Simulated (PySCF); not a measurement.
Cards and structures have been mixed up. Pair them.

Structures:
1. `CC(C)=[O]->[In]([CH3])([CH3])[CH3]`
2. `[SiH3][O][GeH2][GeH2][SiH3]`
3. `[H]/N=C/C#C`
4. `[BeH2]`

Card P (geometry PBE0-D3(BJ)/def2-SVP):
- Rotational constants A, B, C: 1.438, 0.861, 0.622 GHz
- Static isotropic polarisability (wB97X-D/def2-SVPD): 125.1 au
- Lowest triplet excitation (Tamm–Dancoff) (TDA wB97X-D/def2-SVPD): 5.64 eV
- Isotropic shieldings of nuclei other than C and H, by class (GIAO CAM-B3LYP/pcSseg-1): 349 (1 O), 381 (1 Si), 444 (1 Si), 1345 (1 Ge), 1666 (1 Ge) ppm
- Point group: C1
- Dipole moment (wB97X-D/def2-SVPD): 1.22 D

Card Q (geometry PBE0-D3(BJ)/def2-SVP):
- Rotational constants A, B, C: 1.805, 0.727, 0.688 GHz
- Static isotropic polarisability (PBE0/def2-SVPD): 119.0 au
- Lowest singlet excitation (TDDFT PBE0/def2-SVPD): 4.03 eV (308 nm, f = 0.002)
- Isotropic shieldings of nuclei other than C and H, by class (GIAO KT2/pcSseg-1 (def2-TZVP on In)): -236 (1 O) ppm
- Dipole moment (PBE0/def2-SVPD): 5.09 D
- Lowest triplet excitation (Tamm–Dancoff) (TDA PBE0/def2-SVPD): 3.93 eV

Card R (geometry PBE0-D3(BJ)/def2-SVP):
* Rotational constants A, B, C: 64.380, 4.731, 4.407 GHz
* Static isotropic polarisability (wB97X-D/def2-SVPD): 44.1 au
* Isotropic shieldings of nuclei other than C and H, by class (GIAO PBE0/pcSseg-1): -138 (1 N) ppm
* Point group: Cs
* Lowest singlet excitation (TDDFT wB97X-D/def2-SVPD): 4.81 eV (258 nm, f = 0.001)
* 13C chemical shifts (computed TMS as zero) by class (GIAO PBE0/pcSseg-1): 159.5 (1 C), 91.1 (1 C), 84.7 (1 C) ppm
* HOMO energy (wB97X-D/def2-SVPD): -9.99 eV

Card S (geometry PBE0-D3(BJ)/def2-TZVP):
- Rotational constant B (linear): 139.903 GHz
- Static isotropic polarisability (CAM-B3LYP/aug-cc-pVTZ): 20.6 au
- Lowest triplet excitation (Tamm–Dancoff) (TDA CAM-B3LYP/aug-cc-pVTZ): 5.69 eV
- HOMO energy (CAM-B3LYP/aug-cc-pVTZ): -10.31 eV
- Point group: D∞h
- Strongest line among the 10 lowest singlet transitions (TDDFT CAM-B3LYP/aug-cc-pVTZ): S3/S4 at 8.15 eV (152 nm, f = 0.695 summed over these states)
- Dipole moment (CAM-B3LYP/aug-cc-pVTZ): 0.00 D

Each SMILES stands for a single optimised conformer of the isolated species (atoms past krypton carry core potentials, spin–orbit coupling is left out); the electronic structure was computed with PySCF and density fitting. NMR classes are plain means over equivalent atoms (diastereotopic ones count apart unless rotation or inversion swaps them), as if these changed places fast.

Question: Which card belongs to which structure?

Answer: P = 2, Q = 1, R = 3, S = 4. What ties each card to its structure:
- 1 (card Q), C6H15InO, monoisotopic mass 218.0 u, 8 heavy atoms: an asymmetric top with C = 0.688 GHz; polarisability 119.0 au for 108 electrons; dipole 5.09 D.
- 2 (card P), Ge2H10OSi2, monoisotopic mass 229.9 u, 5 heavy atoms: point group C1; an asymmetric top with C = 0.622 GHz, the lowest such constant on the cards; polarisability 125.1 au for 110 electrons; dipole 1.22 D.
- 3 (card R), C3H3N, monoisotopic mass 53.0 u, 4 heavy atoms: 3 C in 3 classes; point group Cs; the least shielded carbon (159.5 ppm) is an imine carbon; an asymmetric top with C = 4.407 GHz; polarisability 44.1 au for 28 electrons.
- 4 (card S), BeH2, monoisotopic mass 11.0 u, 1 heavy atom: point group D∞h; a linear rotor with B = 139.903 GHz, the highest such constant on the cards; polarisability 20.6 au for 6 electrons; a dipole under 0.05 D.

Cost: 11 timed runs behind this (inputs of 3 to 23 atoms) needed 0.46 s to 7.1 min of wall time each (median 55 s), on one thread of various AMD EPYC and Intel Xeon processors (where recorded). For example: TDDFT CAM-B3LYP/aug-cc-pVTZ (3 atoms), 0.46 s; PBE0-D3(BJ)/def2-TZVP geometry optimisation (3 atoms), 0.76 s; CAM-B3LYP/pcSseg-1 NMR shielding (15 atoms), 55 s; KT2/pcSseg-1 In:def2-TZVP NMR shielding (23 atoms), 66 s; PBE0-D3(BJ)/def2-SVP geometry optimisation (3 runs, 7 to 23 atoms), 14 s to 4.5 min each; TDDFT wB97X-D/def2-SVPD (2 runs, 7 to 15 atoms), 41 s to 7.1 min each. This isn't a like-for-like benchmark. Some hosts were shared with other jobs.
